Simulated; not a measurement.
Born–Oppenheimer molecular dynamics of C$_{2}$H$_{6}$NO (10 atoms, charge 1, multiplicity 1). It starts from a relaxed structure.

Level of theory: UKS BLYP-D4/STO-3G.

```yaml
ensemble: NVT, Langevin thermostat
time_step: 0.5 fs
steps_asked: 100
set_temperature: 300 K
friction: 0.005 /fs
temperature_schedule: 25 steps to 300 K, then 75 steps to 600 K
seed: 148668
```

First frame:

```xyz
10
Properties=species:S:1:pos:R:3
C 0.251 1.822 -0.662
O -0.294 1.004 0.191
C 0.076 -0.758 -0.082
N -0.421 -1.498 0.962
H 0.055 2.927 -0.549
H 0.913 1.475 -1.510
H -0.464 -0.873 -1.054
H 1.190 -0.685 -0.135
H 0.126 -1.617 1.854
H -1.430 -1.798 0.985
```

How far do the bonds stretch over the last three quarters of this one trajectory? (Pairs bonded in most of those frames.)


```
  bond  mean (Å)  spread (Å)  shortest  longest
 C1–O2     1.304       0.012      1.28     1.32
 C1–H5     1.133       0.027      1.09     1.18
 C1–H6     1.130       0.015      1.10     1.16
 C3–N4     1.375       0.009      1.36     1.39
 C3–H7     1.122       0.026      1.07     1.16
 C3–H8     1.117       0.013      1.09     1.14
 N4–H9     1.054       0.028      1.01     1.10
N4–H10     1.053       0.025      1.00     1.10
```

Mean temperature of the second half: 181 K. The schedule's set-point averaged 500 K over the second half and the system 181 K, so it lags behind the ramp. A run of 0.05 ps of so small a system gives no equilibrium averages. Limits of this set-up: minimal basis, the dipole of an ion depends on the origin.

The run took 2.8 min on 1 thread of Arm Neoverse V2 (shared host), peak memory 0.11 GiB.
